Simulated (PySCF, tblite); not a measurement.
C3H6F2O.
Numbering: `[CH3:1][O:2][CH2:3][CH:4]([F:5])[F:6]` (hydrogens: H7, H8, H9 on C1; H10, H11 on C3; H12 on C4)

Computed with GFN2-xTB (tblite), gas phase: Langevin dynamics at 400 K from the optimised GFN2-xTB geometry, time step 0.5 fs, friction 0.01 fs⁻¹, 2000 steps. Over the second half of the run the saved frames average 353 K.

Frame at 250 fs, instantaneous temperature 239 K:
```
atom  x, y, z in Å
C1      1.400    0.053    0.646
O2      0.347    0.992    0.787
C3     -0.708    0.956   -0.071
C4     -1.933    0.210    0.420
F5     -1.741   -1.148    0.164
F6     -2.975    0.532   -0.367
H7      2.027    0.054    1.557
H8      0.978   -0.895    0.483
H9      2.035    0.322   -0.224
H10    -1.027    2.010   -0.230
H11    -0.438    0.627   -1.087
H12    -2.211    0.261    1.450
```

Frame at 425 fs, instantaneous temperature 368 K:
```
atom  x, y, z in Å
C1      1.358    0.710    1.207
O2     -0.012    0.316    1.317
C3     -0.697    0.450    0.124
C4     -2.113   -0.033    0.469
F5     -2.069   -1.355    0.393
F6     -3.140    0.436   -0.376
H7      1.812    0.652    2.164
H8      1.933   -0.096    0.595
H9      1.573    1.751    0.842
H10    -0.728    1.541   -0.276
H11    -0.346   -0.308   -0.590
H12    -2.457    0.263    1.471
```

Frame at 625 fs, instantaneous temperature 252 K:
```
atom  x, y, z in Å
C1      1.385   -0.146    1.434
O2     -0.057    0.073    1.589
C3     -0.735    0.288    0.297
C4     -2.285   -0.215    0.494
F5     -2.353   -1.361   -0.193
F6     -3.076    0.667   -0.136
H7      1.617   -0.546    2.399
H8      1.599   -0.835    0.668
H9      1.811    0.879    1.231
H10    -0.832    1.344    0.185
H11    -0.257   -0.200   -0.512
H12    -2.570   -0.282    1.540
```

Frame at 800 fs, instantaneous temperature 293 K:
```
atom  x, y, z in Å
C1      1.240    0.660    1.239
O2      0.022   -0.134    1.158
C3     -0.878    0.336    0.141
C4     -2.297   -0.202    0.261
F5     -2.333   -1.508   -0.049
F6     -3.041    0.422   -0.659
H7      1.803    0.078    1.969
H8      1.709    0.802    0.274
H9      1.073    1.649    1.608
H10    -0.878    1.498   -0.004
H11    -0.504   -0.140   -0.785
H12    -2.706   -0.116    1.307
```

Frame at 1000 fs, instantaneous temperature 375 K:
```
atom  x, y, z in Å
C1      1.217   -0.099    1.845
O2     -0.189   -0.105    1.639
C3     -0.734    0.031    0.334
C4     -2.200   -0.388    0.321
F5     -2.328   -1.758    0.278
F6     -2.801    0.127   -0.726
H7      1.376   -0.229    2.928
H8      1.724   -0.936    1.339
H9      1.662    0.923    1.666
H10    -0.630    1.060   -0.055
H11    -0.179   -0.683   -0.209
H12    -2.633    0.005    1.286
```

Task: What do single points at PBE0/def2-SVPD (PySCF, gas phase, TDDFT, vertical, frozen core in the response) give on these frames?

Result: 
```csv
t (fs),GFN2-xTB E above start (eV),DFT E above lowest frame (eV),HOMO (eV),LUMO (eV),dipole (D),S1 (eV),f(S1)
250,0.27,0.00,-7.90,0.74,1.67,7.33,0.014
425,0.50,0.18,-8.15,0.60,2.89,7.43,0.039
625,0.59,0.48,-7.67,0.71,2.08,6.97,0.009
800,0.44,0.15,-7.86,0.64,2.78,7.13,0.013
1000,0.43,0.12,-7.92,0.67,2.47,7.26,0.022
```

Both levels order the frames alike by energy; measured from each level's lowest frame they differ by 0.16 eV at most. The HOMO–LUMO gap runs from 8.38 to 8.75 eV. These are instantaneous structures, not minima.

What follows is the cost of the whole dynamics run. Hardware: Arm Neoverse N1, one thread (shared host). Cost: 11 s wall, 0.18 GiB resident at most.
